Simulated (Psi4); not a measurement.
# NO+ (nitrosonium) at TPSS/aug-cc-pVTZ

Aim: the energy change on altering one bond length of NO+ (nitrosonium) at TPSS/aug-cc-pVTZ, from 2 runs. 

The results are computed with Psi4 1.11.

## Step 1: Starting point

The species is NO+ (2 atoms), meant as a singlet with charge +1. SMILES: `N#[O+]`. Geometry: the measured bond length.

Bond lengths: N1–O2 1.063 Å.

## Step 2: Energy and gradient at TPSS/aug-cc-pVTZ

job.py

```python
import psi4

psi4.set_memory('1600 MB')
psi4.set_num_threads(1)
psi4.set_output_file('no.out', False)

geom = psi4.geometry("""
1 1
N      0.000000     0.000000     0.000000
O      0.000000     0.000000     1.063220
symmetry c1
no_reorient
no_com
""")

psi4.set_options({
    'basis': 'aug-cc-pVTZ',
    'reference': 'rks',
    'puream': True,
    'e_convergence': 1e-09,
    'd_convergence': 1e-08,
    'scf_type': 'pk',
    'dft_radial_points': 99,
    'dft_spherical_points': 590,
})

energy_value = psi4.gradient('TPSS')
print('gradient / Eh bohr^-1')
print(energy_value.np.round(6))
```

On the command line:

```sh
$ python job.py
```

no.out:

```text
Psi4 1.11 release

gradient() will perform analytic gradient computation.

   => Loading Basis Set <=

    Name: AUG-CC-PVTZ
    Role: ORBITAL
    Keyword: BASIS

         ---------------------------------------------------------
                                   SCF
                              RKS Reference
                        1 Threads,   1525 MiB Core
         ---------------------------------------------------------

  ==> Geometry <==

    Molecular point group: c1
    Full point group: C_inf_v

    Geometry (in Angstrom), charge = 1, multiplicity = 1:

       Center              X                  Y                   Z               Mass
    ------------   -----------------  -----------------  -----------------  -----------------
         N            0.000000000000     0.000000000000     0.000000000000    14.003074004430
         O            0.000000000000     0.000000000000     1.063220000000    15.994914619570

  Running in c1 symmetry.

  Rotational constants: A = ************  B =      0.93233  C =      0.93233 [cm^-1]
  Rotational constants: A = ************  B =  27950.46248  C =  27950.46248 [MHz]
  Nuclear repulsion =   27.871864522413048

  Charge       = 1
  Multiplicity = 1
  Electrons    = 14
  Nalpha       = 7
  Nbeta        = 7

  ==> Algorithm <==

  SCF Algorithm Type is PK.
  DIIS enabled.
  MOM disabled.
  Fractional occupation disabled.
  Guess Type is SAD.
  Energy threshold   = 1.00e-09
  Density threshold  = 1.00e-08
  Integral threshold = 1.00e-12

  ==> Primary Basis <==

  Basis Set: AUG-CC-PVTZ
    Blend: AUG-CC-PVTZ
    Number of shells: 28
    Number of basis functions: 92
    Number of Cartesian functions: 110
    Spherical Harmonics?: true
    Max angular momentum: 3

  ==> DFT Potential <==

   => LibXC <=

    Version 7.1.2

   => Composite Functional: TPSS <=

    TPSS Meta-GGA XC Functional

    Deriv               =              1
    GGA                 =           TRUE
    Meta                =           TRUE

    Exchange Hybrid     =          FALSE
    MP2 Hybrid          =          FALSE

   => Exchange Functionals <=

    1.0000   XC_MGGA_X_TPSS

   => Correlation Functionals <=

    1.0000   XC_MGGA_C_TPSS

   => LibXC Density Thresholds  <==

    XC_MGGA_C_TPSS:  1.00E-15
    XC_MGGA_X_TPSS:  1.00E-15

   => Molecular Quadrature <=

    Radial Scheme          =       TREUTLER
    Pruning Scheme         =           NONE
    Nuclear Scheme         =       TREUTLER

    Blocking Scheme        =         OCTREE
    BS radius alpha        =              1
    Pruning alpha          =              1
    Radial Points          =             99
    Spherical Points       =            590
    Total Points           =         115259
    Total Blocks           =            937
    Max Points             =            256
    Max Functions          =             92
    Weights Tolerance      =       1.00E-15

  ==> Integral Setup <==

  Using in-core PK algorithm.
   Calculation information:
      Number of atoms:                   2
      Number of AO shells:              28
      Number of primitives:             60
      Number of atomic orbitals:       110
      Number of basis functions:        92

      Integral cutoff                 1.00e-12
      Number of threads:                 1

  Performing in-core PK
  Using 18305562 doubles for integral storage.
  We computed 82621 shell quartets total.
  Whereas there are 82621 unique shell quartets.

  ==> DiskJK: Disk-Based J/K Matrices <==

    J tasked:                  Yes
    K tasked:                   No
    wK tasked:                  No
    Memory [MiB]:              546
    Schwarz Cutoff:          1E-12

  Cached 50.1% of DFT collocation blocks in 0.355 [GiB].

  Minimum eigenvalue in the overlap matrix is 2.4345727848E-04.
  Reciprocal condition number of the overlap matrix is 4.8924552603E-05.
    Using symmetric orthogonalization.

  ==> Pre-Iterations <==

  SCF Guess: Superposition of Atomic Densities via on-the-fly atomic UHF (no occupation information).

   -------------------------
    Irrep   Nso     Nmo
   -------------------------
     A         92      92
   -------------------------
    Total      92      92
   -------------------------

  ==> Iterations <==

                        Total Energy        Delta E     RMS |[F,P]|

   @RKS iter SAD:  -129.80109276648335   -1.29801e+02   0.00000e+00
   @RKS iter   1:  -129.60779767924845    1.93295e-01   1.44484e-03 DIIS/ADIIS
   @RKS iter   2:  -129.61142333366081   -3.62565e-03   6.53297e-04 DIIS/ADIIS
   @RKS iter   3:  -129.60805588956106    3.36744e-03   1.24297e-03 DIIS/ADIIS
   @RKS iter   4:  -129.61238530528578   -4.32942e-03   8.86536e-05 DIIS
   @RKS iter   5:  -129.61241008281107   -2.47775e-05   9.75699e-06 DIIS
   @RKS iter   6:  -129.61241035114733   -2.68336e-07   1.24157e-06 DIIS
   @RKS iter   7:  -129.61241035521755   -4.07022e-09   1.19364e-07 DIIS
   @RKS iter   8:  -129.61241035525916   -4.16094e-11   8.76345e-09 DIIS
  Energy and wave function converged.

  ==> Post-Iterations <==

   Electrons on quadrature grid:
      Ntotal   =   14.0000000183 ; deviation = 1.835e-08

    Orbital Energies [Eh]
    ---------------------

    Doubly Occupied:

       1A    -19.513575     2A    -14.729571     3A     -1.695056
       4A     -1.036692     5A     -0.935506     6A     -0.935506
       7A     -0.859515

    Virtual:

       8A     -0.528645     9A     -0.528645    10A     -0.190643
      11A     -0.134023    12A     -0.134023    13A     -0.129786
      14A     -0.069404    15A     -0.037752    16A     -0.037752
      17A      0.030156    18A      0.030156    19A      0.031324
      20A      0.097378    21A      0.199990    22A      0.199990
      23A      0.214698    24A      0.229519    25A      0.229519
      26A      0.289703    27A      0.323060    28A      0.323060
      29A      0.376247    30A      0.376247    31A      0.379662
      32A      0.562910    33A      0.704960    34A      0.704960
      35A      0.845527    36A      0.845527    37A      0.888360
      38A      0.921336    39A      0.921336    40A      1.025750
      41A      1.025750    42A      1.128287    43A      1.128287
      44A      1.163133    45A      1.264286    46A      1.382318
      47A      1.382318    48A      1.540399    49A      1.540399
      50A      1.573833    51A      1.573833    52A      1.787504
      53A      1.859577    54A      1.859577    55A      2.040299
      56A      2.040299    57A      2.129531    58A      2.129531
      59A      2.222719    60A      2.546177    61A      2.876904
      62A      2.876904    63A      3.568768    64A      3.806509
      65A      3.806509    66A      3.971480    67A      3.971481
      68A      4.005608    69A      4.005608    70A      4.007104
      71A      4.173424    72A      4.173424    73A      4.231101
      74A      4.238200    75A      4.238200    76A      4.957198
      77A      5.004603    78A      5.004603    79A      5.571702
      80A      5.571702    81A      5.958304    82A      5.958306
      83A      6.062390    84A      6.062394    85A      6.415860
      86A      6.415860    87A      6.781549    88A      6.817607
      89A      6.817607    90A      6.929304    91A     12.845787
      92A     17.526277

    Final Occupation by Irrep:
              A
    DOCC [     7 ]
    NA   [     7 ]
    NB   [     7 ]

  @RKS Final Energy:  -129.61241035525916

   => Energetics <=

    Nuclear Repulsion Energy =             27.8718645224130483
    One-Electron Energy =                -225.2582389130822094
    Two-Electron Energy =                  82.8072230543511694
    DFT Exchange-Correlation Energy =     -15.0332590189411555
    Empirical Dispersion Energy =           0.0000000000000000
    VV10 Nonlocal Energy =                  0.0000000000000000
    Total Energy =                       -129.6124103552591578

Computation Completed

Properties will be evaluated at   0.000000,   0.000000,   0.000000 [a0]

Properties computed using the SCF density matrix

 Multipole Moments:

 ------------------------------------------------------------------------------------
     Multipole            Electronic (a.u.)      Nuclear  (a.u.)        Total (a.u.)
 ------------------------------------------------------------------------------------

 L = 1.  Multiply by 2.5417464519 to convert [e a0] to [Debye]
 Dipole X            :         -0.0000000            0.0000000           -0.0000000
 Dipole Y            :         -0.0000000            0.0000000           -0.0000000
 Dipole Z            :        -15.1337502           16.0735569            0.9398067
 Magnitude           :                                                    0.9398067

 ------------------------------------------------------------------------------------

	total time  =          7 seconds =       0.12 minutes

         ------------------------------------------------------------
                                   SCF GRAD
         ------------------------------------------------------------

  ==> Geometry <==

    Molecular point group: c1
    Full point group: C_inf_v

    Geometry (in Angstrom), charge = 1, multiplicity = 1:

       Center              X                  Y                   Z               Mass
    ------------   -----------------  -----------------  -----------------  -----------------
         N            0.000000000000     0.000000000000     0.000000000000    14.003074004430
         O            0.000000000000     0.000000000000     1.063220000000    15.994914619570

  Nuclear repulsion =   27.871864522413048

  ==> Basis Set <==

  Basis Set: AUG-CC-PVTZ
    Blend: AUG-CC-PVTZ
    Number of shells: 28
    Number of basis functions: 92
    Number of Cartesian functions: 110
    Spherical Harmonics?: true
    Max angular momentum: 3

  ==> DirectJKGrad: Integral-Direct SCF Gradients <==

    Gradient:                    1
    J tasked:                  Yes
    K tasked:                   No
    wK tasked:                  No
    Integrals threads:           1
    Schwarz Cutoff:          1E-12

  ==> DFT Potential <==

   => LibXC <=

    Version 7.1.2

   => Composite Functional: TPSS <=

    TPSS Meta-GGA XC Functional

    Deriv               =              1
    GGA                 =           TRUE
    Meta                =           TRUE

    Exchange Hybrid     =          FALSE
    MP2 Hybrid          =          FALSE

   => Exchange Functionals <=

    1.0000   XC_MGGA_X_TPSS

   => Correlation Functionals <=

    1.0000   XC_MGGA_C_TPSS

   => LibXC Density Thresholds  <==

    XC_MGGA_C_TPSS:  1.00E-15
    XC_MGGA_X_TPSS:  1.00E-15

   => Molecular Quadrature <=

    Radial Scheme          =       TREUTLER
    Pruning Scheme         =           NONE
    Nuclear Scheme         =       TREUTLER

    Blocking Scheme        =         OCTREE
    BS radius alpha        =              1
    Pruning alpha          =              1
    Radial Points          =             99
    Spherical Points       =            590
    Total Points           =         115259
    Total Blocks           =            937
    Max Points             =            256
    Max Functions          =             92
    Weights Tolerance      =       1.00E-15

  -Total Gradient:
     Atom            X                  Y                   Z
    ------   -----------------  -----------------  -----------------
       1        0.000000000000     0.000000000000     0.012863402054
       2       -0.000000000000     0.000000000000    -0.012866676804

	total time  =          3 seconds =       0.05 minutes
```

Standard output:

```text
gradient / Eh bohr^-1
[[ 0.        0.        0.012863]
 [-0.        0.       -0.012867]]
```

Wall time 11 s (1 thread of Intel Xeon 6975P-C (Granite Rapids), shared host); peak memory 0.73 GiB.

(Continued in part 2 of 2.)
